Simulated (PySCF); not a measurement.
A molecule has these computed properties:

| Property | Value |
|---|---|
| dipole moment (M06-2X/def2-TZVPD, PySCF; gas phase, geometry B3LYP-D3(BJ)/def2-TZVP) | 0.00 D |
| orbital gap (ωB97X/def2-TZVPD, PySCF; gas phase, geometry r2SCAN-D4/def2-TZVP) | 12.60 eV |
| mean static polarisability (ωB97X/def2-TZVPD, PySCF; gas phase, geometry r2SCAN-D4/def2-TZVP) | 27.6 bohr³ |
| orbital gap (PBE/def2-TZVPD, PySCF; gas phase, geometry B3LYP-D3(BJ)/def2-TZVP) | 5.78 eV |
| mean static polarisability (B3LYP/def2-TZVPD, PySCF; gas phase, geometry B3LYP-D3(BJ)/def2-TZVP) | 27.8 bohr³ |
| dipole moment (B3LYP/def2-TZVPD, PySCF; gas phase, geometry B3LYP-D3(BJ)/def2-TZVP) | 0.00 D |
| mean static polarisability (M06-2X/def2-TZVPD, PySCF; gas phase, geometry B3LYP-D3(BJ)/def2-TZVP) | 27.0 bohr³ |
| dipole moment (PBE/def2-TZVPD, PySCF; gas phase, geometry B3LYP-D3(BJ)/def2-TZVP) | 0.00 D |
| orbital gap (B3LYP/def2-TZVPD, PySCF; gas phase, geometry B3LYP-D3(BJ)/def2-TZVP) | 7.46 eV |

### Question
To which candidate do these values belong?
(A) C2H4 (SMILES C=C)
(B) CH6Hf (SMILES [CH3][HfH3])
(C) C2H2BrCl (SMILES Cl/C=C\Br)
(D) C2H5Se (SMILES CC[Se], multiplicity 2)

### Answer
A, C2H4 (SMILES C=C). The others differ: C2H2BrCl (SMILES Cl/C=C\Br) has dipole moment 1.83 D (M06-2X/def2-TZVPD, PySCF; gas phase, geometry B3LYP-D3(BJ)/def2-SVP) and dipole moment 1.65 D (PBE/def2-TZVPD, PySCF; gas phase, geometry B3LYP-D3(BJ)/def2-SVP); C2H5Se (SMILES CC[Se], multiplicity 2) has dipole moment 1.71 D (PBE/def2-TZVPD, PySCF; gas phase, geometry B3LYP-D3(BJ)/def2-SVP) and mean static polarisability 54.7 bohr³ (ωB97X/def2-TZVPD, PySCF; gas phase, geometry B3LYP-D3(BJ)/def2-SVP); CH6Hf (SMILES [CH3][HfH3]) has dipole moment 1.05 D (PBE/def2-TZVPD, PySCF; gas phase, geometry r2SCAN-D4/def2-TZVP) and orbital gap 4.22 eV (PBE/def2-TZVPD, PySCF; gas phase, geometry r2SCAN-D4/def2-TZVP).
